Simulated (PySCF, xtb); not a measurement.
One start, two levels: ethanethiol (intended: SMILES CCS), torsions set: C1-C2-S3-H9 = 60 deg, H4-C1-C2-S3 = 90 deg.

```xyz
9

C     -0.3665    -0.2446     0.8501
C      0.6678     0.0769    -0.2109
S      0.0203    -0.1612    -1.9042
H     -0.2998    -1.2958     1.1232
H     -1.3708    -0.0444     0.4821
H     -0.1977     0.3585     1.7394
H      0.9565     1.1273    -0.1738
H      1.5600    -0.5402    -0.1045
H     -0.9699     0.7236    -1.8016
```
Charge 0, spin multiplicity 1.

With GFN2-xTB (xtb) the first stationary point (minimum) lies 1.77 kcal/mol below the start; the intended bonds are there; point group C1.

### Question
What does B3LYP-D3(BJ)/def2-SVP, restricted, density fitting as run in PySCF 2.14.0 give from the same start?

### Answer
The same connectivity: the first stationary point (minimum) lies 3.35 kcal/mol below the start; the intended bonds are there; point group C1.
Distances (Å): C1–C2 1.523, C1–H4 1.101, C1–H5 1.102, C1–H6 1.103, C2–S3 1.837, C2–H7 1.101, C2–H8 1.101, S3–H9 1.354; angles (°): C2–C1–H4 111.0, C2–C1–H5 111.1, C2–C1–H6 110.6, H4–C1–H5 107.7, H4–C1–H6 108.5, H5–C1–H6 107.7, C1–C2–S3 114.3, C1–C2–H7 111.5, C1–C2–H8 110.9, S3–C2–H7 109.0, S3–C2–H8 103.9, H7–C2–H8 106.8, C2–S3–H9 96.5.  Bonds are judged by distance (1.2 times the sum of covalent radii, 1.32 for bridging hydrogen, 1.5 where pieces are held stiffly; atoms across a flat four-ring of two O, N, S or halogen bridges, and doubly bridged s-block atoms, are not joined).
